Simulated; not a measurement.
Program: an electronic-structure code.

input.yaml

```yaml
crystal:
  periodic: [false, false, false]
  atoms:
    - { symbol: Al, position_ang: [0.047548, -0.144796, 0.374545] }
    - { symbol: O, position_ang: [-0.278687, -1.231441, 1.657198] }
    - { symbol: H, position_ang: [-1.148267, -1.448417, 2.00373] }
    - { symbol: H, position_ang: [1.557152, -0.086797, -0.097348] }
    - { symbol: H, position_ang: [-1.147416, 0.51443, -0.452782] }
    - { symbol: Si, position_ang: [0.124101, 2.969263, 1.039577] }
    - { symbol: H, position_ang: [1.006797, 3.822185, 1.883187] }
    - { symbol: H, position_ang: [0.569991, 2.967213, -0.377881] }
    - { symbol: H, position_ang: [-1.302329, 3.371099, 1.170492] }
    - { symbol: H, position_ang: [0.25631, 1.563062, 1.578381] }
basis:
  gaussian: { orbitals: def2-SVP }
hamiltonian:
  xc: r2scan
  dispersion: d4
neb:
  order_check: false
  images: 0
  f_tol: 0.05
  max_iterations: 8
  final_atoms:
    - { symbol: Al, position_ang: [0.16666546, 0.44058221, -0.00129294] }
    - { symbol: O, position_ang: [-0.22220988, -0.37675252, 1.81769667] }
    - { symbol: H, position_ang: [-1.12883561, -0.26071097, 2.14228057] }
    - { symbol: H, position_ang: [1.63238206, -0.15392049, -0.22588093] }
    - { symbol: H, position_ang: [-1.08673616, -0.18105693, -0.77438812] }
    - { symbol: Si, position_ang: [0.01771622, 2.81520805, 0.66998725] }
    - { symbol: H, position_ang: [0.93195561, 3.11930898, 1.83069802] }
    - { symbol: H, position_ang: [0.35851636, 3.8200028, -0.39073681] }
    - { symbol: H, position_ang: [-1.3536343, 3.18988308, 1.16955245] }
    - { symbol: H, position_ang: [0.36938023, -0.11674321, 2.54118285] }
  initial_path:
    images:
      - { positions_ang: [[0.047548, -0.144796, 0.374545], [-0.278687, -1.231441, 1.657198], [-1.148267, -1.448417, 2.00373], [1.557152, -0.086797, -0.097348], [-1.147416, 0.51443, -0.452782], [0.124101, 2.969263, 1.039577], [1.006797, 3.822185, 1.883187], [0.569991, 2.967213, -0.377881], [-1.302329, 3.371099, 1.170492], [0.25631, 1.563062, 1.578381]] }
      - { positions_ang: [[0.04944297, -0.10130747, 0.27193081], [-0.20822902, -0.93284239, 1.76600459], [-1.08776299, -1.17454738, 2.1022351], [1.52392727, -0.0427417, -0.26831277], [-1.17954334, 0.39016748, -0.55193596], [0.11411829, 2.84897929, 0.99669096], [0.9116572, 3.49228428, 1.96830782], [0.65719712, 3.05437123, -0.28287245], [-1.29578448, 3.28282691, 1.09859786], [0.20017697, 1.47861075, 1.67845305]] }
      - { positions_ang: [[0.05133793, -0.05781895, 0.16931661], [-0.13777103, -0.63424377, 1.87481118], [-1.02725898, -0.90067776, 2.2007402], [1.49070255, 0.0013136, -0.43927755], [-1.21167068, 0.26590496, -0.65108993], [0.10413558, 2.72869557, 0.95380491], [0.8165174, 3.16238357, 2.05342864], [0.74440324, 3.14152945, -0.1878639], [-1.28923996, 3.19455483, 1.02670372], [0.14404395, 1.3941595, 1.77852511]] }
      - { positions_ang: [[0.0532329, -0.01433042, 0.06670242], [-0.06731305, -0.33564516, 1.98361777], [-0.96675497, -0.62680814, 2.29924529], [1.45747782, 0.0453689, -0.61024232], [-1.24379801, 0.14164244, -0.75024389], [0.09415288, 2.60841186, 0.91091887], [0.7213776, 2.83248285, 2.13854946], [0.83160935, 3.22868768, -0.09285536], [-1.28269543, 3.10628274, 0.95480958], [0.08791092, 1.30970825, 1.87859716]] }
      - { positions_ang: [[0.05512787, 0.02915811, -0.03591177], [0.00314494, -0.03704655, 2.09242437], [-0.90625096, -0.35293852, 2.39775039], [1.42425309, 0.08942421, -0.78120709], [-1.27592535, 0.01737992, -0.84939785], [0.08417017, 2.48812814, 0.86803283], [0.6262378, 2.50258214, 2.22367028], [0.91881547, 3.3158459, 0.00215319], [-1.27615091, 3.01801065, 0.88291544], [0.03177789, 1.225257, 1.97866921]] }
      - { positions_ang: [[0.08301227, 0.13201413, -0.02725706], [-0.05319377, -0.12197304, 2.02374244], [-0.96189712, -0.32988163, 2.33388294], [1.47628534, 0.02858803, -0.64237555], [-1.22862805, -0.03222929, -0.83064542], [0.06755668, 2.56989812, 0.81852143], [0.70266725, 2.65676385, 2.12542722], [0.77874069, 3.44188513, -0.09606931], [-1.29552176, 3.06097876, 0.95457469], [0.11617848, 0.88975695, 2.11929762]] }
      - { positions_ang: [[0.11089667, 0.23487016, -0.01860236], [-0.10953247, -0.20689953, 1.95506052], [-1.01754329, -0.30682475, 2.27001548], [1.52831758, -0.03224814, -0.50354401], [-1.18133075, -0.08183851, -0.81189298], [0.0509432, 2.6516681, 0.76901004], [0.7790967, 2.81094556, 2.02718415], [0.63866591, 3.56792435, -0.19429181], [-1.31489261, 3.10394687, 1.02623395], [0.20057906, 0.55425689, 2.25992603]] }
      - { positions_ang: [[0.13878106, 0.33772618, -0.00994765], [-0.16587117, -0.29182602, 1.88637859], [-1.07318945, -0.28376786, 2.20614803], [1.58034982, -0.09308431, -0.36471247], [-1.13403345, -0.13144772, -0.79314055], [0.03432971, 2.73343808, 0.71949864], [0.85552616, 2.96512727, 1.92894109], [0.49859113, 3.69396357, -0.29251431], [-1.33426346, 3.14691498, 1.0978932], [0.28497965, 0.21875684, 2.40055444]] }
      - { positions_ang: [[0.16666546, 0.44058221, -0.00129294], [-0.22220988, -0.37675252, 1.81769667], [-1.12883561, -0.26071097, 2.14228057], [1.63238206, -0.15392049, -0.22588093], [-1.08673616, -0.18105693, -0.77438812], [0.01771622, 2.81520805, 0.66998725], [0.93195561, 3.11930898, 1.83069802], [0.35851636, 3.8200028, -0.39073681], [-1.3536343, 3.18988308, 1.16955245], [0.36938023, -0.11674321, 2.54118285]] }
```

Launched with:

```bash
$ dft run input.yaml --threads 2 --pin off --max-ram 3072MiB --backend cpu --events-out ev --progress --plain --runs-dir out
```

Question: What does the program answer?

Answer: The input was rejected before any iteration.

```
Error: 2 input errors — fix all and re-run
  1. invalid value for `neb.images`: must be ≥ 1; got 0
  2. invalid value for `neb.initial_path`: its number of entries is 9 where neb.images is 0 — a listed band holds both endpoints and every movable image in path order, neb.images + 2 = 2 entries, and is never re-spaced: set neb.images to 7, or list 2 entries
```

Timing: the r2SCAN-D4/def2-SVP path search behind this (10 atoms in its input) lasted 0.03 s of wall time on 2 threads of Intel Xeon 6975P-C (Granite Rapids). The host was shared, so the time is rough. The program was a development build.
